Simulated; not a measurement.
`FC1(Cl)CO1` + H₂ → `ClC1CO1` + H–F  (hydrogenolysis of a C–F bond)

Program: an electronic-structure code. Geometries: PBE0-D4/def2-TZVP. ΔE: electronic, gas phase. CCSD(T)/CBS adds triple-zeta CCSD(T) − MP2 to the extrapolated MP2 energy (def2 sets, frozen cores). This one scheme is used for every species. DFT in def2-TZVPP. HSE06 is defined as in plane-wave codes.

| level | ΔE (kJ/mol) | difference from CCSD(T)/CBS |
| --- | --- | --- |
| revPBE-D4 | -70.3 | 18.4 |
| r2SCAN-D4 | -67.9 | 20.8 |
| B97M-V | -70.5 | 18.2 |
| PBE0-D4 | -78.8 | 9.9 |
| r2SCAN0-D4 | -76.0 | 12.7 |
| HSE06-D4 | -78.9 | 9.8 |
| BHLYP-D4 | -81.1 | 7.6 |
| revPBE | -75.3 | 13.4 |
| BLYP | -72.9 | 15.8 |
| HSE06 | -80.0 | 8.7 |
| CAM-B3LYP | -75.1 | 13.6 |
| CCSD/def2-SVP | -67.5 | 21.2 |
| CCSD(T)/def2-TZVPP | -83.6 | 5.1 |
| HF/def2-QZVPP | -87.6 | 1.1 |
| MP2/def2-QZVPP | -91.7 | -3.0 |
| MP2/CBS(def2) | -93.6 | -4.9 |
| CCSD(T)/CBS | -88.7 | 0 |

Largest T1 diagnostic among the species: 0.012.

From PBE to PBE0 (25 % exact exchange), in def2-TZVPP and without D4, ΔE moves by −7.4 kJ/mol. Leaving LDA and LC-ωPBE aside and taking each functional with its dispersion term where it has one, the values, not all of them listed here, spread over 17.2 kJ/mol, from PBE-QIDH to r2SCAN-D4. LDA lies +8.2 kJ/mol from PBE without D4. At CCSD(T), def2-SVP lies +25.7 kJ/mol from the extrapolated value and def2-TZVPP +5.1 kJ/mol.

CCSD(T)/CBS has its own doubt, a few kJ/mol and more with outer-core shells, so smaller differences from it don't rank the levels.

Wall times of runs on species here (2 to 7 atoms): CCSD(T)/def2-QZVPP single point (2 runs), 0.15 to 0.75 s each on 2 threads; BHLYP-D4/def2-TZVPP single point (4 runs), 0.1 to 3.2 s each on 2 to 4 threads; B97M-V/def2-TZVPP single point (4 runs), 0.15 to 11 s each on 2 to 4 threads; PBE0-D4/def2-TZVP vibrational analysis (4 runs), 0.15 s to 2 min each on 2 to 4 threads. The processor was Arm Neoverse V1 (where recorded). Some hosts were shared, so the times are rough. The program was a development build.
